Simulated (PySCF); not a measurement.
**NEVPT2(10,9)/STO-6G run of HBS (hydrogen boron sulfide)**

Aim: the vertical singlet–triplet gap of HBS (hydrogen boron sulfide) at NEVPT2(10,9)/STO-6G, from 2 runs. The job is set up through a Python script.

The results are computed with PySCF 2.14.0.

29 further runs of the same task are left out: 15 that didn't finish, 14 set aside as unsound or not needed.

### 1 Starting point

HBS: 3 atoms, total charge 0, spin state singlet. SMILES: `B=S`. The coordinates come from a GFN2-xTB relaxation.

Bond lengths: B1–S2 1.592 Å, B1–H3 1.144 Å. Angles: S2–B1–H3 179.9°.

### 2 A single-point energy at NEVPT2(10,9)/STO-6G

Contents of geometry.xyz:

```xyz
3
BHS
B     -0.041030    -0.016100     0.142540
S      0.395320     0.146510    -1.379660
H     -0.354300    -0.130410     1.237110
```

Contents of job.py:

```python
import numpy
from pyscf import gto, scf, mp, mcscf, mrpt

mol = gto.Mole()
mol.atom = 'geometry.xyz'
mol.max_memory = 1860
mol.spin = 0
mol.basis = 'sto-6g'
mol.verbose = 4
mol.build()

mf = scf.RHF(mol)
mf.conv_tol = 1e-10
mf.kernel()
if not mf.converged:
    mf = mf.newton().run(mf.mo_coeff, mf.mo_occ)

pt = mp.MP2(scf.addons.convert_to_uhf(mf)).run()
noons, natorbs = mcscf.addons.make_natural_orbitals(pt)
print('natural occupations', numpy.round(noons[:40], 4))
cas = mcscf.CASSCF(mf, 9, 10)
cas.fix_spin_(ss=0.0)
cas.natorb = True
cas.kernel(natorbs)
e_pt2 = mrpt.NEVPT(cas).kernel()
e_final = cas.e_tot + e_pt2
print('E(%s) = %.9f' % ('NEVPT2', e_final))
```

Run with:

```
OMP_NUM_THREADS=1 python job.py
```

Log:

```text
PySCF version 2.14.0

[INPUT] num. atoms = 3
[INPUT] num. electrons = 22
[INPUT] charge = 0
[INPUT] spin (= nelec alpha-beta = 2S) = 0
[INPUT] symmetry False subgroup None
[INPUT] Mole.unit = angstrom
[INPUT] Symbol           X                Y                Z      unit          X                Y                Z       unit  Magmom
[INPUT]  1 B     -0.041030000000  -0.016100000000   0.142540000000 AA   -0.077535462891  -0.030424590605   0.269361561796 Bohr   0.0
[INPUT]  2 S      0.395320000000   0.146510000000  -1.379660000000 AA    0.747046531563   0.276863774510  -2.607179545017 Bohr   0.0
[INPUT]  3 H     -0.354300000000  -0.130410000000   1.237110000000 AA   -0.669529965933  -0.246439183905   2.337799085961 Bohr   0.0

nuclear repulsion = 32.0014586742696
number of shells = 9
number of NR pGTOs = 90
number of NR cGTOs = 15
basis = sto-6g
ecp = {}

******** <class 'pyscf.scf.hf.RHF'> ********
method = RHF
initial guess = minao
damping factor = 0
level_shift factor = 0
DIIS = <class 'pyscf.scf.diis.CDIIS'>
diis_start_cycle = 1
diis_space = 8
diis_damp = 0
SCF conv_tol = 1e-10
SCF conv_tol_grad = None
SCF max_cycles = 50
direct_scf = True
direct_scf_tol = 1e-13
Set gradient conv threshold to 1e-05
Initial guess from minao.
init E= -421.284717550147
  HOMO = -0.302148001816117  LUMO = 0.180085262083334  gap/eV = 13.12224
cycle= 1 E= -421.267364065235  delta_E= 0.0174  |g|= 0.465  |ddm|= 2.16
  HOMO = -0.251338614291615  LUMO = 0.228240422483196  gap/eV = 13.05001
cycle= 2 E= -421.295938183978  delta_E= -0.0286  |g|= 0.454  |ddm|= 1.32
  HOMO = -0.286221550811799  LUMO = 0.27975211976699  gap/eV = 15.40093
cycle= 3 E= -421.365355877712  delta_E= -0.0694  |g|= 0.0268  |ddm|= 0.617
  HOMO = -0.296541829465029  LUMO = 0.284673692687574  gap/eV = 15.81568
cycle= 4 E= -421.365800900659  delta_E= -0.000445  |g|= 0.00353  |ddm|= 0.0753
  HOMO = -0.294134381749727  LUMO = 0.282711282910827  gap/eV = 15.69677
cycle= 5 E= -421.365811939523  delta_E= -1.1e-05  |g|= 0.00159  |ddm|= 0.0125
  HOMO = -0.294505572685646  LUMO = 0.283213335247023  gap/eV = 15.72053
cycle= 6 E= -421.365813119038  delta_E= -1.18e-06  |g|= 0.000464  |ddm|= 0.00389
  HOMO = -0.29467968903522  LUMO = 0.283329484916655  gap/eV = 15.72843
cycle= 7 E= -421.365813211321  delta_E= -9.23e-08  |g|= 1.24e-05  |ddm|= 0.00134
  HOMO = -0.294676261199478  LUMO = 0.283324968642018  gap/eV = 15.72821
cycle= 8 E= -421.365813211396  delta_E= -7.46e-11  |g|= 4.99e-07  |ddm|= 3.92e-05
  HOMO = -0.294675979046592  LUMO = 0.283324936617808  gap/eV = 15.72821
Extra cycle  E= -421.365813211396  delta_E= 1.14e-13  |g|= 1.37e-07  |ddm|= 1.16e-06
converged SCF energy = -421.365813211396

******** <class 'pyscf.mp.ump2.UMP2'> ********
nocc = (np.int64(11), np.int64(11)), nmo = (15, 15)
E(UMP2) = -421.471081567336  E_corr = -0.105268355940252
E(SCS-UMP2) = -421.470610623881  E_corr = -0.10479741248498
E_corr(same-spin) = -0.0248360938192185
E_corr(oppo-spin) = -0.0804322621210337
natural occupations [2.     2.     2.     2.     2.     1.9999 1.9981 1.9888 1.9759 1.9485
 1.9485 0.0536 0.0536 0.0247 0.0083]

******** <class 'pyscf.mcscf.mc1step.CASSCF'> ********
CAS (5e+5e, 9o), ncore = 6, nvir = 0
max_cycle_macro = 50
max_cycle_micro = 4
conv_tol = 1e-07
conv_tol_grad = None
orbital rotation max_stepsize = 0.02
orbital rotation threshold for CI restart = 0.01
augmented hessian ah_max_cycle = 30
augmented hessian ah_conv_tol = 1e-12
augmented hessian ah_linear dependence = 1e-14
augmented hessian ah_level shift = 1e-08
augmented hessian ah_start_tol = 2.5
augmented hessian ah_start_cycle = 3
augmented hessian ah_grad_trust_region = 3
kf_trust_region = 3
kf_interval = 4
ci_response_space = 4
ci_grad_trust_region = 3
with_dep4 0
natorb = True
canonicalization = True
sorting_mo_energy = False
ao2mo_level = 2
internal_rotation = False
******** <class 'pyscf.fci.addons.SpinPenaltyFCISolver'> ********
max. cycles = 50
conv_tol = 1e-08
davidson only = True
linear dependence = 1e-12
level shift = 0.001
max iter space = 12
nroots = 1
pspace_size = 400
spin = None
CASCI E = -421.485217820447  S^2 = 0.0000000
Set conv_tol_grad to 0.000316228
macro iter   1 ( 13 JK    4 micro), CASSCF E = -421.485256415526  dE = -3.85950786e-05  S^2 = 0.0000000
               |grad[o]|=0.00929  |grad[c]|=0.000422  |ddm|=0.000326  |maxRot[o]|=0.00817
macro iter   2 (  5 JK    1 micro), CASSCF E = -421.485258587312  dE = -2.17178626e-06  S^2 = 0.0000000
               |grad[o]|=0.000393  |grad[c]|=0.00021  |ddm|=2.46e-05  |maxRot[o]|=0.00959
macro iter   3 (  1 JK    1 micro), CASSCF E = -421.485258587370  dE = -5.75823833e-11  S^2 = 0.0000000
               |grad[o]|=1.32e-05  |grad[c]|=1.41e-05  |ddm|=    0  |maxRot[o]|=    0
1-step CASSCF converged in   3 macro ( 19 JK   6 micro) steps
CASSCF canonicalization
Natural occ [1.99763851 1.97736072 1.97127575 1.92744724 1.92744694 0.07564877
 0.07564847 0.03279152 0.01474208]
Natural orbital (expansion on meta-Lowdin AOs) in CAS space
               #1        #2        #3        #4        #5
0 B 1s          -0.00975   0.00730  -0.00748  -0.00000   0.00001
0 B 2s          -0.15954   0.25488   0.63442   0.00000  -0.00144
0 B 2px         -0.05428  -0.17163   0.05260  -0.51623   0.07971
0 B 2py         -0.02018  -0.06301   0.02043   0.09793   0.53139
0 B 2pz          0.18938   0.59939  -0.18292  -0.13752   0.07918
1 S 1s           0.00007  -0.00010   0.00007   0.00000   0.00000
1 S 2s          -0.00110   0.00490  -0.00467  -0.00000  -0.00000
1 S 3s          -0.94283  -0.00650   0.00027  -0.00000   0.00018
1 S 2px         -0.00085  -0.00378   0.00479   0.01456  -0.00225
1 S 2py         -0.00031  -0.00142   0.00176  -0.00276  -0.01499
1 S 2pz          0.00297   0.01317  -0.01673   0.00388  -0.00223
1 S 3px         -0.05829   0.08790  -0.19076  -0.79792   0.12324
1 S 3py         -0.02158   0.03302  -0.06993   0.15137   0.82136
1 S 3pz          0.20346  -0.30645   0.66628  -0.21256   0.12227
2 H 1s          -0.03221   0.66280   0.27435   0.00000  -0.00062
               #6        #7        #8        #9
0 B 1s          -0.00002   0.00000  -0.01131  -0.00087
0 B 2s           0.00155  -0.00000   0.70449   0.10330
0 B 2px         -0.12330   0.79805   0.03176  -0.19718
0 B 2py         -0.82150  -0.15139   0.01337  -0.07259
0 B 2pz         -0.12216   0.21259  -0.10970   0.68850
1 S 1s          -0.00000   0.00000  -0.00023   0.00016
1 S 2s           0.00001  -0.00000   0.00922  -0.00610
1 S 3s          -0.00018   0.00000  -0.24434   0.22604
1 S 2px         -0.00163   0.01053  -0.00472   0.00278
1 S 2py         -0.01084  -0.00200  -0.00174   0.00105
1 S 2pz         -0.00160   0.00281   0.01648  -0.00971
1 S 3px          0.07979  -0.51613   0.13986  -0.08894
1 S 3py          0.53132   0.09791   0.05153  -0.03337
1 S 3pz          0.07882  -0.13749  -0.48833   0.31008
2 H 1s          -0.00076   0.00000  -0.41180  -0.56101
<CAS-nat-orb|mo-hf>  7      7       -0.86278821
<CAS-nat-orb|mo-hf>  7      9        0.45779241
<CAS-nat-orb|mo-hf>  8      8        0.82866362
<CAS-nat-orb|mo-hf>  8      9       -0.55233672
<CAS-nat-orb|mo-hf>  9      7        0.49727773
<CAS-nat-orb|mo-hf>  9      8        0.51725318
<CAS-nat-orb|mo-hf>  9      9        0.69616352
<CAS-nat-orb|mo-hf>  10     10      -0.99951730
<CAS-nat-orb|mo-hf>  11     11       0.99951605
<CAS-nat-orb|mo-hf>  12     12      -0.99953916
<CAS-nat-orb|mo-hf>  13     13       0.99953920
<CAS-nat-orb|mo-hf>  14     14       0.98632300
<CAS-nat-orb|mo-hf>  15     15       0.98641202
CASSCF energy = -421.485258587370
CASCI E = -421.485258587370  E(CI) = -21.6671227694264  S^2 = 0.0000000

******** <class 'pyscf.mrpt.nevpt2.NEVPT'> ********
NEVPT2 (5e+5e, 9o), ncore = 6, nvir = 0
root = 0
Natural occ [1.99763851 1.97736072 1.97127575 1.92744724 1.92744694 0.07564877
 0.07564847 0.03279152 0.01474208]
Natural orbital (expansion on meta-Lowdin AOs) in CAS space
               #1        #2        #3        #4        #5
0 B 1s          -0.00975   0.00730  -0.00748  -0.00000   0.00001
0 B 2s          -0.15954   0.25488   0.63442   0.00000  -0.00144
0 B 2px         -0.05428  -0.17163   0.05260  -0.51623   0.07971
0 B 2py         -0.02018  -0.06301   0.02043   0.09793   0.53139
0 B 2pz          0.18938   0.59939  -0.18292  -0.13752   0.07918
1 S 1s           0.00007  -0.00010   0.00007   0.00000   0.00000
1 S 2s          -0.00110   0.00490  -0.00467  -0.00000  -0.00000
1 S 3s          -0.94283  -0.00650   0.00027  -0.00000   0.00018
1 S 2px         -0.00085  -0.00378   0.00479   0.01456  -0.00225
1 S 2py         -0.00031  -0.00142   0.00176  -0.00276  -0.01499
1 S 2pz          0.00297   0.01317  -0.01673   0.00388  -0.00223
1 S 3px         -0.05829   0.08790  -0.19076  -0.79792   0.12324
1 S 3py         -0.02158   0.03302  -0.06993   0.15137   0.82136
1 S 3pz          0.20346  -0.30645   0.66628  -0.21256   0.12227
2 H 1s          -0.03221   0.66280   0.27435   0.00000  -0.00062
               #6        #7        #8        #9
0 B 1s          -0.00002   0.00000  -0.01131  -0.00087
0 B 2s           0.00155  -0.00000   0.70449   0.10330
0 B 2px         -0.12330   0.79805   0.03176  -0.19718
0 B 2py         -0.82150  -0.15139   0.01337  -0.07259
0 B 2pz         -0.12216   0.21259  -0.10970   0.68850
1 S 1s          -0.00000   0.00000  -0.00023   0.00016
1 S 2s           0.00001  -0.00000   0.00922  -0.00610
1 S 3s          -0.00018   0.00000  -0.24434   0.22604
1 S 2px         -0.00163   0.01053  -0.00472   0.00278
1 S 2py         -0.01084  -0.00200  -0.00174   0.00105
1 S 2pz         -0.00160   0.00281   0.01648  -0.00971
1 S 3px          0.07979  -0.51613   0.13986  -0.08894
1 S 3py          0.53132   0.09791   0.05153  -0.03337
1 S 3pz          0.07882  -0.13749  -0.48833   0.31008
2 H 1s          -0.00076   0.00000  -0.41180  -0.56101
<CAS-nat-orb|mo-hf>  7      7       -0.86278821
<CAS-nat-orb|mo-hf>  7      9        0.45779241
<CAS-nat-orb|mo-hf>  8      8        0.82866362
<CAS-nat-orb|mo-hf>  8      9       -0.55233672
<CAS-nat-orb|mo-hf>  9      7        0.49727773
<CAS-nat-orb|mo-hf>  9      8        0.51725318
<CAS-nat-orb|mo-hf>  9      9        0.69616352
<CAS-nat-orb|mo-hf>  10     10      -0.99951730
<CAS-nat-orb|mo-hf>  11     11       0.99951605
<CAS-nat-orb|mo-hf>  12     12      -0.99953916
<CAS-nat-orb|mo-hf>  13     13       0.99953920
<CAS-nat-orb|mo-hf>  14     14       0.98632300
<CAS-nat-orb|mo-hf>  15     15       0.98641202
Sr    (-1)',   E = -0.00000000000000
Si    (+1)',   E = -0.00030787709388
Sijrs (0)  ,   E = 0.00000000000000
Sijr  (+1) ,   E = -0.00000000000000
Srsi  (-1) ,   E = -0.00000000000000
Srs   (-2) ,   E = 0.00000000000000
Sij   (+2) ,   E = -0.00057692285081
Sir   (0)' ,   E = -0.00000000000000
Nevpt2 Energy = -0.000884799944690
E(NEVPT2) = -421.486143387
```

Wall time 7.2 s (1 thread of Arm Neoverse V1, shared host); peak memory 0.14 GiB.

### 3 The triplet at the same level

Contents of run.py:

```python
import numpy
from pyscf import gto, scf, mp, mcscf, mrpt

molecule = gto.Mole()
molecule.atom = [
    ('B', (-0.041030, -0.016100, 0.142540)),
    ('S', (0.395320, 0.146510, -1.379660)),
    ('H', (-0.354300, -0.130410, 1.237110)),
]
molecule.basis = 'sto-6g'
molecule.verbose = 3
molecule.max_memory = 1860
molecule.charge = 0
molecule.spin = 2
molecule.build()

mf = scf.ROHF(molecule)
mf.conv_tol = 1e-10
mf.kernel()
if not mf.converged:
    mf = mf.newton().run(mf.mo_coeff, mf.mo_occ)

pt = mp.MP2(scf.addons.convert_to_uhf(mf)).run()
noons, natorbs = mcscf.addons.make_natural_orbitals(pt)
print('natural occupations', numpy.round(noons[:40], 4))
cas = mcscf.CASSCF(mf, 9, 10)
cas.fix_spin_(ss=2.0)
cas.natorb = True
cas.kernel(natorbs)
e_pt2 = mrpt.NEVPT(cas).kernel()
etot = cas.e_tot + e_pt2
print(f'total energy: {etot:.8f} hartree')
```

Run with:

```
OMP_NUM_THREADS=1 python run.py
```

Log:

```text
converged SCF energy = -421.218407090597
E(UMP2) = -421.257798461743  E_corr = -0.0393913711458146
E(SCS-UMP2) = -421.260899898453  E_corr = -0.0424928078557536
natural occupations [2.     2.     2.     2.     2.     1.9999 1.9988 1.99   1.9879 1.9864
 1.0011 0.9991 0.0157 0.014  0.0071]
CASSCF energy = -421.294619468505
CASCI E = -421.294619468505  E(CI) = -21.4740423921568  S^2 = 2.0000000
Sr    (-1)',   E = -0.00000000000000
Si    (+1)',   E = -0.00032337366577
Sijrs (0)  ,   E = 0.00000000000000
Sijr  (+1) ,   E = -0.00000000000000
Srsi  (-1) ,   E = -0.00000000000000
Srs   (-2) ,   E = 0.00000000000000
Sij   (+2) ,   E = -0.00056581627011
Sir   (0)' ,   E = -0.00000000000000
Nevpt2 Energy = -0.000889189935877
total energy: -421.29550866 hartree
```

Wall time 5.7 s (1 thread of Arm Neoverse V1, shared host); peak memory 0.14 GiB.

### 4 Results

At NEVPT2(10,9)/STO-6G:

```
                                        quantity          value
                           singlet: total energy  -421.48614 Eh
   singlet: dipole moment (Hartree–Fock density)         0.92 D
    singlet: HOMO energy (Hartree–Fock orbitals)       -8.02 eV
    singlet: LUMO energy (Hartree–Fock orbitals)        7.71 eV
  singlet: HOMO–LUMO gap (Hartree–Fock orbitals)       15.73 eV
                           triplet: total energy  -421.29551 Eh
   triplet: dipole moment (Hartree–Fock density)         0.62 D
vertical energy of the triplet above the singlet       5.187 eV
```

What this shows: At this shape the triplet lies 5.19 eV (501 kJ/mol) above the singlet. In a minimal basis such a difference can be off by several eV, whatever the method. Mulliken charges (triplet) of the mean-field density run from -0.10 on B1 to +0.15 on S2.
